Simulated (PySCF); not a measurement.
PySCF input:

```python
from pyscf import gto, scf, dft

mol = gto.M(
    atom='''
    C     0.00340085    0.10411341    0.84463058
    C    -0.00316901    0.02839917   -0.68472531
    H    -0.87168362   -0.45775013    1.22954120
    H     0.88597729   -0.45133029    1.22167274
    H    -0.00176189   -0.97997600   -1.19312952
    H    -0.88238004    0.54379300   -1.10483906
    H     0.86845721    0.55018792   -1.11267697
    ''',
    basis='def2-tzvpd',
    charge=-1,
    spin=0,
    verbose=4,
)

mf = dft.RKS(mol, xc='m06l').density_fit(auxbasis='def2-universal-jkfit')
mf.grids.level = 4
mf.conv_tol = 1e-9
mf.max_cycle = 100
mf.max_memory = 1500
mf.kernel()
if not mf.converged:
    mf = mf.newton()
    mf.kernel(mf.make_rdm1())
mf.analyze()
```

Question: What final total energy does it print?

Answer: -79.15344 Eh (M06-L/def2-TZVPD).
